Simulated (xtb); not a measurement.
xtb input:

```bash
xtb mol.xyz --gfn 2 --sp --chrg -1 --uhf 0
```
mol.xyz:
```
4

C      0.01909113     0.15267994    -1.32752912
Cl    -0.01118660     0.00667210     0.64763898
H      0.90111306    -0.49482969    -1.50763755
H     -0.82548774    -0.53467571    -1.53705043
```

Question: What final total energy does it print?

Answer: -7.82544 Eh (GFN2-xTB).
